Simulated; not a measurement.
Results of rVV10 (PAW) for rock-salt SrS.

Numerical settings: plane-wave cutoff 520 eV, 10×10×10 k mesh, Fermi–Dirac smearing 0.01 eV, scalar-relativistic PAW data made under PBE.

Properties against volume:

| V (Å³/atom) | P (GPa) | direct gap at Γ (eV) | smallest gap on the k mesh (eV) |
|---|---|---|---|
| 25.989 | 3.68 | 3.816 | 2.300 |
| 26.542 | 2.32 | 3.691 | 2.343 |
| 27.095 | 1.10 | 3.571 | 2.383 |
| 27.648 | 0.00 | 3.456 | 2.419 |
| 28.201 | -0.98 | 3.346 | 2.453 |
| 28.754 | -1.87 | 3.240 | 2.484 |
| 29.307 | -2.67 | 3.139 | 2.512 |

The fundamental gap (2.42 eV at the equilibrium volume, with added k points) lies elsewhere than Γ–Γ.

Spin–orbit coupling is not included.
